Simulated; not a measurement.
The same path of BClFH + H (5 atoms, charge 0, multiplicity 2) was run twice with different band settings. Lost on the way: B1–H2. Made: H2–H5.

Method: UKS B3LYP-D4/cc-pVDZ.

Relaxed end points:

```xyz
5
Properties=species:S:1:pos:R:3
B -0.022 0.000 -0.243
H 0.007 0.000 0.955
F 1.102 0.000 -0.946
Cl -1.555 0.000 -1.108
H 0.001 0.000 3.591
```

```xyz
5
Properties=species:S:1:pos:R:3
B 0.067 0.000 -0.584
H -0.028 0.000 2.331
F 1.125 0.000 -1.369
Cl -1.572 0.000 -1.220
H -0.060 0.000 3.093
```

Common settings: movable images 9; climbing image yes; optimiser quadratic models (default); start path through a guess of the saddle point; force threshold 0.03 eV/Å; iteration limit 60; end points relaxed.

| run | spring |
| --- | --- |
| 1 | 5.0 eV/Å² |
| 2 | 20.0 eV/Å² |

Problem. What does each run give, and how far can it be trusted?

Solution. Run 1: converged after 7 iterations, highest image 0.303 eV above the first end. A vibrational analysis at the climbing image gives 2 clearly imaginary modes (747i, 67i cm⁻¹): a point of higher order. A lower path may pass nearby, or the ends, which weren't checked, may share the extra mode.
Run 2: converged after 7 iterations, highest image 0.303 eV above the first end. Another band between the same ends (9 images) ends at a top of the same energy, where a vibrational analysis finds 2 clearly imaginary modes.

Wall time of the runs: B3LYP-D4/cc-pVDZ relaxation (2 runs, 5 atoms), 11 to 22 s each; B3LYP-D4/cc-pVDZ vibrational analysis, 28 s; B3LYP-D4/cc-pVDZ path search (2 runs, 5 atoms), 2.5 to 2.6 min each. They ran on one thread of Arm Neoverse V1. This isn't a like-for-like benchmark. The hosts were shared, and the program was a development build.
